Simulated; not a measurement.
A run for the program: R-wB97M-V/def2-TZVPPD on H2O (SMILES O) with ghost functions, monomers drawn apart or pushed together. Files ending in .json are basis or fitting sets from the Basis Set Exchange.

Input:
```yaml
crystal:
  periodic: [false, false, false]
  atoms:
    - {symbol: O, position_ang: [-0.05957241, 0.14623170, 2.21152870]}
    - {symbol: H, position_ang: [-0.09489186, 0.93746336, 2.75366360]}
    - {symbol: H, position_ang: [-0.04929389, -0.61837613, 2.79130344]}
basis:
  gaussian:
    orbitals: def2-TZVPPD.json
    ghost_atoms:
      - {symbol: C, position_ang: [-0.06174966, 2.08216548, -0.20756973]}
      - {symbol: Zn, position_ang: [-0.00395106, 0.05995802, 0.10670318]}
      - {symbol: C, position_ang: [0.09058461, -1.98210733, -0.02291947]}
      - {symbol: H, position_ang: [0.79905814, 2.57491311, 0.23806959]}
      - {symbol: H, position_ang: [-0.94628816, 2.52896537, 0.23991191]}
      - {symbol: H, position_ang: [-0.06990047, 2.35586169, -1.25860766]}
      - {symbol: H, position_ang: [-0.70567375, -2.45556856, 0.54698007]}
      - {symbol: H, position_ang: [1.03006607, -2.35965231, 0.37530943]}
      - {symbol: H, position_ang: [0.01090111, -2.35319772, -1.04096704]}
hamiltonian:
  xc: {name: wB97M-V}
scf: {lower_state_search: off}
```

Output:

```
WARN dft: RAYON_NUM_THREADS=2 ignored (pool sized by the plan → 2); use --threads N
Functional definition: wB97M-V
these checks for a lower state are left out or cut short: stability, starts, cluster_reference, orbital_swaps, neighbouring_geometries, increment
integrals: 0.38 GiB planned
1354 factors; their error is unknown
integrals: 0.42 GiB planned
412 factors; integrals over basis functions are off by at most 3.7e-5 eV
mean field: 2.56 GiB planned
mean field evaluation 1: about -2076.7585 eV, gradient 4.5e1 eV
mean field evaluation 2: about -2076.0318 eV, gradient 5.1e1 eV
mean field evaluation 4: about -2079.9314 eV, gradient 2.8e-1 eV
mean field evaluation 8: about -2079.9336 eV, gradient 2.0e-2 eV
mean field -2079.93363774 eV, -76.4361513572 hartree, gradient 6.6e-6 eV, S^2 0.000000; 0 other end points of the search recorded, 0 dependent functions left out
reference -2079.93368292 eV, -76.4361530176 hartree; 5, 5 occupied and 312, 312 virtual orbitals, 1354 factors
Total energy: -2079.93368292 eV, -76.4361530176 hartree
Checks for a lower state left out: stability, starts, cluster_reference, orbital_swaps, neighbouring_geometries, increment
```

The calculation finished and met its thresholds.

Cost: very roughly 7 core-seconds.
